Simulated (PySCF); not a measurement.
# C2H6S (ethanethiol), step by step, part 2 of 3

PySCF 2.14.0.

## Step 3: Vibrational wavenumbers at HF-D4/CRENBL (density fitting, core potential) (run 2)

Contents of geometry.xyz:

```xyz
9

C     -0.946650     0.901445    -1.204225
C      0.390678     0.325122    -0.748107
S      0.272890    -0.593549     0.869711
H     -1.693108     0.117446    -1.303018
H     -0.834460     1.396113    -2.169440
H     -1.319863     1.636740    -0.492984
H      0.761923    -0.414269    -1.447281
H      1.144534     1.096383    -0.645775
H     -0.115283     0.433941     1.655050
```

Contents of job.py:

```python
from pyscf import gto, scf, symm
from pyscf.hessian import thermo

mol = gto.M(
    atom='geometry.xyz',
    verbose=3,
    ecp={'C': 'crenbl', 'S': 'crenbl'},
    max_memory=1860,
    spin=0,
    basis='crenbl',
)

mf = scf.RHF(mol)
mf = mf.density_fit()
mf.disp = 'd4'
mf.kernel()

energy = mf.e_tot
print('Final energy', energy)
hess = mf.Hessian().kernel()
modes = thermo.harmonic_analysis(mol, hess)
thermo.dump_normal_mode(mol, modes)
symm.geom.TOLERANCE = 1e-3  # for the symmetry number
th = thermo.thermo(mf, modes['freq_au'], 200, 101325)
thermo.dump_thermo(mol, th)
```

The run is started by

```sh
$ OMP_NUM_THREADS=1 python job.py
```

The log of the run:

```text
WARN: Even tempered Gaussians are generated as DF auxbasis for  C H S

converged SCF energy = -24.4006697015319
Final energy -24.400669701531907

WARN: DFTD4 does not support analytical Hessian, using finite difference.

WARN: Mole.unit (angstrom) is changed to Bohr

Mode                                 0                   1                   2
Irrep
Freq [cm^-1]                      194.7615            266.5511            355.0390
Reduced mass [au]                   1.0576              1.1040              3.0602
Force const [Dyne/A]                0.0236              0.0462              0.2273
Char temp [K]                     280.2185            383.5077            510.8220
Normal mode                   x     y     z       x     y     z       x     y     z
       0   C                -0.01 -0.02 -0.03    0.00  0.01  0.02    0.03 -0.09  0.13
       1   C                -0.01  0.03  0.02   -0.01 -0.06 -0.04    0.11  0.00 -0.03
       2   S                -0.02 -0.01  0.00    0.01  0.02  0.01   -0.06  0.04 -0.05
       3   H                 0.06 -0.06 -0.17    0.10 -0.02 -0.47    0.09 -0.16  0.27
       4   H                 0.04  0.09  0.02    0.10  0.48  0.28   -0.19 -0.06  0.12
       5   H                -0.12 -0.12  0.01   -0.19 -0.37  0.31    0.08 -0.14  0.21
       6   H                 0.06  0.06  0.02   -0.08 -0.10 -0.04    0.11  0.02 -0.04
       7   H                -0.03  0.05  0.07    0.04 -0.10 -0.09    0.09  0.02 -0.01
       8   H                 0.88  0.17  0.21   -0.15  0.05 -0.09    0.05  0.12 -0.10
Mode                                 3                   4                   5
Irrep
Freq [cm^-1]                      683.1497            799.9733            942.0539
Reduced mass [au]                   4.6965              1.0929              1.0758
Force const [Dyne/A]                1.2914              0.4121              0.5625
Char temp [K]                     982.9003           1150.9835           1355.4058
Normal mode                   x     y     z       x     y     z       x     y     z
       0   C                -0.04  0.03 -0.04    0.01  0.01  0.00    0.01 -0.03 -0.03
       1   C                 0.07  0.07 -0.17    0.03  0.08  0.01   -0.01 -0.02 -0.04
       2   S                -0.01 -0.05  0.08   -0.01  0.00 -0.00   -0.01  0.02 -0.01
       3   H                 0.01 -0.03  0.08    0.24 -0.21  0.02   -0.20  0.16  0.03
       4   H                -0.27  0.09 -0.04   -0.08 -0.08 -0.06   -0.08  0.16  0.06
       5   H                 0.03 -0.04  0.07   -0.25 -0.04 -0.08    0.34 -0.06  0.18
       6   H                 0.10  0.08 -0.16   -0.41 -0.24  0.10    0.25 -0.10  0.18
       7   H                 0.05  0.09 -0.07    0.34 -0.18 -0.34   -0.16  0.14 -0.06
       8   H                -0.00  0.05 -0.04   -0.02 -0.29  0.37   -0.02 -0.43  0.57
Mode                                 6                   7                   8
Irrep
Freq [cm^-1]                     1068.7688           1170.2756           1235.3938
Reduced mass [au]                   2.2326              1.6150              1.3734
Force const [Dyne/A]                1.5026              1.3032              1.2350
Char temp [K]                    1537.7204           1683.7660           1777.4566
Normal mode                   x     y     z       x     y     z       x     y     z
       0   C                 0.11 -0.07  0.08   -0.12 -0.03  0.04    0.03 -0.05 -0.06
       1   C                -0.11  0.08 -0.09    0.13  0.01  0.01   -0.03  0.10  0.07
       2   S                -0.01 -0.01  0.01   -0.01 -0.01 -0.00    0.00 -0.03 -0.00
       3   H                 0.06  0.01 -0.08   -0.33  0.22 -0.26   -0.14  0.09  0.09
       4   H                 0.41 -0.14  0.08    0.39 -0.05  0.08   -0.13  0.18  0.04
       5   H                 0.09  0.04 -0.06   -0.06  0.20 -0.16    0.32 -0.11  0.16
       6   H                -0.18  0.13 -0.18    0.04 -0.06  0.02   -0.15 -0.21  0.34
       7   H                -0.18  0.16 -0.19    0.06  0.14 -0.32    0.03  0.10 -0.36
       8   H                -0.00 -0.03  0.04    0.01  0.01 -0.02    0.02  0.23 -0.32
Mode                                 9                  10                  11
Irrep
Freq [cm^-1]                     1401.7310           1448.8651           1553.8210
Reduced mass [au]                   1.1727              1.2655              1.2221
Force const [Dyne/A]                1.3576              1.5653              1.7385
Char temp [K]                    2016.7789           2084.5943           2235.6025
Normal mode                   x     y     z       x     y     z       x     y     z
       0   C                -0.02 -0.08 -0.04   -0.02 -0.02  0.05   -0.11  0.05 -0.05
       1   C                 0.02  0.05  0.02   -0.04  0.07 -0.09    0.00 -0.01  0.01
       2   S                 0.00  0.01  0.00    0.01 -0.00 -0.01   -0.00  0.00  0.00
       3   H                -0.26  0.14 -0.01   -0.02  0.00 -0.10    0.31 -0.37  0.23
       4   H                 0.04  0.13  0.07    0.17 -0.06  0.05    0.53 -0.07 -0.01
       5   H                 0.28 -0.03  0.06    0.01  0.09 -0.06    0.36 -0.08  0.31
       6   H                -0.35  0.23 -0.37    0.19 -0.35  0.48    0.02  0.02 -0.02
       7   H                 0.33 -0.31  0.36    0.22 -0.27  0.44    0.01  0.00 -0.03
       8   H                -0.01 -0.05  0.08    0.00  0.05 -0.07   -0.00  0.00 -0.00
Mode                                12                  13                  14
Irrep
Freq [cm^-1]                     1611.6085           1620.0488           1630.0420
Reduced mass [au]                   1.0870              1.0423              1.0506
Force const [Dyne/A]                1.6634              1.6118              1.6446
Char temp [K]                    2318.7458           2330.8895           2345.2675
Normal mode                   x     y     z       x     y     z       x     y     z
       0   C                -0.01  0.00  0.00   -0.00  0.04  0.03   -0.03 -0.02  0.04
       1   C                 0.08 -0.01 -0.02   -0.00  0.01  0.01   -0.02 -0.01  0.02
       2   S                 0.00  0.00 -0.00   -0.00 -0.00  0.00   -0.00 -0.00  0.00
       3   H                 0.07 -0.05 -0.09   -0.03  0.12 -0.51    0.32 -0.28 -0.41
       4   H                -0.06  0.01 -0.01   -0.18 -0.58 -0.31   -0.29  0.19  0.09
       5   H                 0.09  0.07 -0.02    0.21 -0.20  0.36    0.43  0.46 -0.23
       6   H                -0.56 -0.35  0.03   -0.02  0.03 -0.01    0.08  0.08 -0.03
       7   H                -0.40  0.37  0.40    0.05 -0.03 -0.02    0.04 -0.04 -0.10
       8   H                 0.01  0.00 -0.00   -0.00  0.01 -0.01    0.00 -0.00  0.00
Mode                                15                  16                  17
Irrep
Freq [cm^-1]                     2722.3667           3114.5722           3181.9181
Reduced mass [au]                   1.0383              1.0375              1.0848
Force const [Dyne/A]                4.5339              5.9298              6.4710
Char temp [K]                    3916.8795           4481.1759           4578.0718
Normal mode                   x     y     z       x     y     z       x     y     z
       0   C                 0.00 -0.00 -0.00    0.04 -0.03  0.02    0.03 -0.00 -0.06
       1   C                -0.00  0.00 -0.00    0.00  0.00 -0.00   -0.04  0.00  0.02
       2   S                -0.01  0.02  0.02   -0.00  0.00  0.00    0.00 -0.00  0.00
       3   H                -0.00  0.00 -0.00   -0.30 -0.33 -0.04   -0.11 -0.12 -0.03
       4   H                 0.00 -0.00 -0.00    0.08  0.30 -0.59   -0.05 -0.23  0.44
       5   H                 0.00  0.00  0.00   -0.18  0.37  0.37   -0.17  0.37  0.35
       6   H                -0.01  0.01  0.01   -0.01  0.02  0.02    0.14 -0.30 -0.28
       7   H                 0.01  0.00  0.00   -0.03 -0.04 -0.01    0.28  0.29  0.05
       8   H                 0.28 -0.74 -0.57   -0.00  0.00  0.00    0.00 -0.00 -0.00
Mode                                18                  19                  20
Irrep
Freq [cm^-1]                     3195.4967           3210.1282           3256.4477
Reduced mass [au]                   1.0792              1.0989              1.1087
Force const [Dyne/A]                6.4925              6.6722              6.9270
Char temp [K]                    4597.6084           4618.6597           4685.3032
Normal mode                   x     y     z       x     y     z       x     y     z
       0   C                -0.01  0.02  0.05   -0.04 -0.07  0.00    0.01  0.02  0.01
       1   C                -0.05 -0.01  0.01   -0.01  0.02  0.02    0.02  0.07  0.04
       2   S                 0.00  0.00 -0.00    0.00  0.00 -0.00   -0.00  0.00  0.00
       3   H                -0.12 -0.12 -0.00    0.54  0.57  0.07   -0.15 -0.15 -0.02
       4   H                 0.04  0.17 -0.30    0.03  0.13 -0.29   -0.00 -0.00  0.01
       5   H                 0.16 -0.33 -0.31   -0.10  0.16  0.18    0.06 -0.11 -0.11
       6   H                 0.12 -0.27 -0.25    0.11 -0.23 -0.22    0.24 -0.47 -0.44
       7   H                 0.43  0.45  0.07    0.02  0.02  0.01   -0.42 -0.42 -0.06
       8   H                -0.00 -0.00 -0.00    0.00 -0.00 -0.00    0.01 -0.01 -0.01
temperature 200.0000 [K]
pressure 101325.00 [Pa]
Rotational constants [GHz] 28.37551 5.16790 4.73104
Symmetry number 1
Zero-point energy (ZPE) 0.07897 [Eh]   207330.859 [J/mol]
                           tot       elec      trans        rot        vib
Entropy [J/mol/K]       259.309      0.000    151.945     93.985     13.379
Cv [J/mol/K]             46.517      0.000     12.472     12.472     21.574
Cp [J/mol/K]             54.831      0.000     20.786     12.472     21.574
Internal energy [J/mol]                      2494.338   2494.338 209116.489
Internal energy [Eh]   -24.31912  -24.40067
Enthalpy [J/mol]                             4157.230   2494.338 209116.489
Enthalpy [Eh]          -24.31849
Gibbs free energy [J/mol]                  -26231.731 -16302.726 206440.688
Gibbs free energy [Eh] -24.33824
```

It took 9.6 s on 1 thread of Intel Xeon Platinum 8488C (Sapphire Rapids), shared host; peak memory 0.29 GiB.

## Step 4: The energy at MP2/def2-TZVPP (COSMO acetonitrile) (run 3)

Contents of input.py:

```python
from pyscf import gto, mp, solvent

mol = gto.Mole()
mol.atom = [
    ('C', (-0.676901, 0.351926, -0.596584)),
    ('C', (0.660427, -0.224397, -0.140466)),
    ('S', (0.542639, -1.143068, 1.477352)),
    ('H', (-1.423359, -0.432073, -0.695377)),
    ('H', (-0.564711, 0.846594, -1.561799)),
    ('H', (-1.050114, 1.087221, 0.114657)),
    ('H', (1.031672, -0.963788, -0.839640)),
    ('H', (1.414283, 0.546864, -0.038134)),
    ('H', (0.154466, -0.115578, 2.262691)),
]
mol.max_memory = 1860
mol.basis = 'def2-tzvpp'
mol.verbose = 3
mol.build()

mf = mol.RHF()
mf = mf.PCM()
mf.with_solvent.method = 'COSMO'
mf.with_solvent.eps = 35.688
mf.kernel()

pt = mp.MP2(mf).run()
energy = pt.e_tot
print('E(%s) = %.9f' % ('MP2', energy))
```

The run is started by

```sh
$ OMP_NUM_THREADS=1 python input.py
```

The log of the run:

```text
WARN: PCM is an experimental feature. It is still in testing.
Features and APIs may be changed in the future.

converged SCF energy = -476.806709795999
E(RMP2) = -477.541409734229  E_corr = -0.734699938229626
E(SCS-RMP2) = -477.540134808349  E_corr = -0.733425012349541
E(MP2) = -477.541409734
```

Run time: 62 s. Hardware: 1 thread of Intel Xeon Platinum 8488C (Sapphire Rapids), shared host; peak memory 2.5 GiB.

[end of part 2 of 3]
